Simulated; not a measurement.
Geometry (Å), basis 6-31G*:
```xyz
6

C      0.11018    -0.00298     1.00069
C      0.00658    -0.64354    -0.44489
C     -0.02122     0.64795    -0.43798
H     -0.92944    -0.02761     1.42084
H      0.21075    -1.50599    -1.07199
H      0.14550     1.52504    -1.05578
```

Output of a run of the program:

```
Functional definition: PBE0
integrals: 0.01 GiB planned
530 factors; integrals over basis functions are off by at most 1.3e-3 eV
mean field: 0.12 GiB planned
mean field evaluation 1: about -3148.5731 eV, gradient 2.1e1 eV
mean field evaluation 2: about -3148.3042 eV, gradient 2.3e1 eV
mean field evaluation 4: about -3149.7922 eV, gradient 7.0e-1 eV
mean field evaluation 8: about -3149.7907 eV, gradient 6.9e-3 eV
mean field evaluation 16: about -3149.7907 eV, gradient 4.2e-6 eV
mean field -3149.79070434 eV, -115.7526733796 hartree, gradient 4.2e-6 eV, S^2 0.000000; 0 other end points of the search recorded, 0 dependent functions left out
reference -3149.79072205 eV, -115.7526740304 hartree; 11, 11 occupied and 40, 40 virtual orbitals, 530 factors
Total energy: -3149.79072205 eV, -115.7526740304 hartree
```

### Question
Write an input that produces this run.

### Answer
Several could match; the one computed here: 
Input:
```yaml
crystal:
  periodic: [false, false, false]
  atoms:
    - {symbol: C, position_ang: [0.11017686, -0.00298019, 1.00069413]}
    - {symbol: C, position_ang: [0.00657930, -0.64353847, -0.44488908]}
    - {symbol: C, position_ang: [-0.02122354, 0.64794511, -0.43798179]}
    - {symbol: H, position_ang: [-0.92943803, -0.02760792, 1.42083811]}
    - {symbol: H, position_ang: [0.21074686, -1.50598837, -1.07199433]}
    - {symbol: H, position_ang: [0.14549544, 1.52503758, -1.05578336]}
basis:
  gaussian:
    orbitals: 6-31G*
hamiltonian:
  xc: {name: PBE0}
total_charge: -1
```
